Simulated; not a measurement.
What each rung costs, and what it gives

Saddle point of C3H5NO, closed shell (C₃H₅NO (C=CC(=N)O) → C₃H₅NO (C=CC(N)=O); bonds formed: H1–N6; bonds broken: H1–O2), PBE0-D4/def2-TZVP structure:

H1  (-1.097, -1.819, 0.974)
O2  (-0.724, -0.851, 1.773)
C3  (-0.345, -0.496, 0.598)
C4  (0.353, 0.768, 0.366)
C5  (0.730, 1.193, -0.833)
N6  (-0.704, -1.443, -0.226)
H7  (0.543, 1.352, 1.258)
H8  (1.243, 2.139, -0.959)
H9  (0.539, 0.616, -1.731)
H10  (-0.538, -1.459, -1.220)
(Å)

Barriers are electronic and count from the start structure reached by relaxing down the imaginary mode.

Basis: as named in each row; cores frozen in the correlated methods. B3LYP uses VWN-RPA correlation. Extrapolation: Hartree–Fock as exp(−7.88 √X), correlation as X^−2.97.

Times are rough, for one single point on 4 threads of a shared host (Arm Neoverse V2).

The estimate by CCSD(T) at an estimated basis limit (MP2 extrapolated from triple and quadruple zeta, plus CCSD(T) − MP2 in triple zeta) is 1.498 eV.

```json
{"method": "HF", "basis": "STO-3G", "time (s)": "under 1", "barrier (eV)": "2.598", "method less estimate": "1.100"}
{"method": "PBE-D4", "basis": "STO-3G", "time (s)": "under 1", "barrier (eV)": "0.873", "method less estimate": "-0.625"}
{"method": "SPW92", "basis": "def2-SVP", "time (s)": "under 1", "barrier (eV)": "0.936", "method less estimate": "-0.562"}
{"method": "B3LYP-D4", "basis": "6-31G", "time (s)": "under 1", "barrier (eV)": "1.376", "method less estimate": "-0.122"}
{"method": "PBE-D4", "basis": "def2-SVP", "time (s)": "under 1", "barrier (eV)": "1.095", "method less estimate": "-0.403"}
{"method": "PBE0-D4", "basis": "def2-SVP", "time (s)": "under 1", "barrier (eV)": "1.305", "method less estimate": "-0.193"}
{"method": "SPW92", "basis": "def2-TZVPP", "time (s)": "under 1", "barrier (eV)": "1.051", "method less estimate": "-0.448"}
{"method": "PBE-D4", "basis": "def2-TZVPP", "time (s)": "1", "barrier (eV)": "1.203", "method less estimate": "-0.295"}
{"method": "BLYP-D4", "basis": "def2-TZVPP", "time (s)": "1", "barrier (eV)": "1.313", "method less estimate": "-0.185"}
{"method": "B3LYP-D4", "basis": "def2-TZVPP", "time (s)": "2", "barrier (eV)": "1.448", "method less estimate": "-0.050"}
{"method": "BHLYP-D4", "basis": "def2-TZVPP", "time (s)": "2", "barrier (eV)": "1.660", "method less estimate": "0.162"}
{"method": "PBE0-D4", "basis": "def2-TZVPP", "time (s)": "2", "barrier (eV)": "1.387", "method less estimate": "-0.111"}
{"method": "CAM-B3LYP-D4", "basis": "def2-TZVPP", "time (s)": "2", "barrier (eV)": "1.473", "method less estimate": "-0.025"}
{"method": "wB97M-V", "basis": "def2-SVP", "time (s)": "2", "barrier (eV)": "1.381", "method less estimate": "-0.117"}
{"method": "r2SCAN-D4", "basis": "def2-TZVPP", "time (s)": "3", "barrier (eV)": "1.342", "method less estimate": "-0.156"}
{"method": "r2SCAN0-D4", "basis": "def2-TZVPP", "time (s)": "3", "barrier (eV)": "1.469", "method less estimate": "-0.029"}
{"method": "CCSD(T)", "basis": "def2-SVP", "time (s)": "4", "barrier (eV)": "1.493", "method less estimate": "-0.006"}
{"method": "B2PLYP", "basis": "def2-TZVPP", "time (s)": "4", "barrier (eV)": "1.444", "method less estimate": "-0.055"}
{"method": "RPA on PBE", "basis": "def2-TZVPP", "time (s)": "4", "barrier (eV)": "1.470", "method less estimate": "-0.028"}
{"method": "PBE-QIDH", "basis": "def2-TZVPP", "time (s)": "4", "barrier (eV)": "1.464", "method less estimate": "-0.034"}
{"method": "wB97X-V", "basis": "def2-TZVPP", "time (s)": "5", "barrier (eV)": "1.482", "method less estimate": "-0.016"}
{"method": "B97M-V", "basis": "def2-TZVPP", "time (s)": "5", "barrier (eV)": "1.493", "method less estimate": "-0.006"}
{"method": "wB97M-V", "basis": "def2-TZVPP", "time (s)": "6", "barrier (eV)": "1.475", "method less estimate": "-0.023"}
{"method": "MP2", "basis": "def2-QZVPP", "time (s)": "18", "barrier (eV)": "1.414", "method less estimate": "-0.084"}
{"method": "CCSD(T)", "basis": "def2-TZVPP", "time (s)": "86", "barrier (eV)": "1.518", "method less estimate": "0.020"}
```

All methods are single points on the PBE0-D4 structures.

T1 diagnostic: at most 0.019. The restricted Hartree–Fock reference is unstable towards an unrestricted one at one or more of these structures.
